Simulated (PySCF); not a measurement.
A GIAO shielding run with PySCF 2.14 (density fitting, non-relativistic, gas phase) on `InChI=1S/C4H11N/c1-3-4(2)5/h4H,3,5H2,1-2H3/t4-/m1/s1`:

```
$ OMP_NUM_THREADS=1 python probes_run.py task.json out

{"job": {"kind": "nmr", "xc": "PBE0", "basis": "pcSseg-2"}, "charge": 0, "multiplicity": 1}
C     -1.734822    -0.383859    -0.067725
C     -0.616895    -0.235221     0.952316
C      0.700986     0.297690     0.393802
C      1.342245    -0.658667    -0.606593
N      0.504589     1.648055    -0.125154
H     -1.997857     0.577138    -0.517234
H     -1.469937    -1.074206    -0.872318
H     -2.638777    -0.771001     0.406857
H     -0.941787     0.447554     1.742350
H     -0.424742    -1.203600     1.426041
H      1.383699     0.395780     1.245849
H      0.719643    -0.774475    -1.498055
H      2.314871    -0.279415    -0.930910
H      1.496445    -1.651238    -0.173266
H     -0.052954     1.616399    -0.971495
H      1.395681     2.050967    -0.389557
```

Hardware: 1 thread of an Arm Neoverse V1, shared host. The job also computes population analyses, field gradients.

Question: How large is the calculation?

Answer: 42 electrons, 334 basis functions and 843 auxiliary functions.

Question: How long does it take, and how much memory does it need?

Answer: 57 s of wall time, with 13 SCF cycles and 4 response iterations; peak memory 1.3 GiB. Times on a shared host scatter by some tens of per cent.
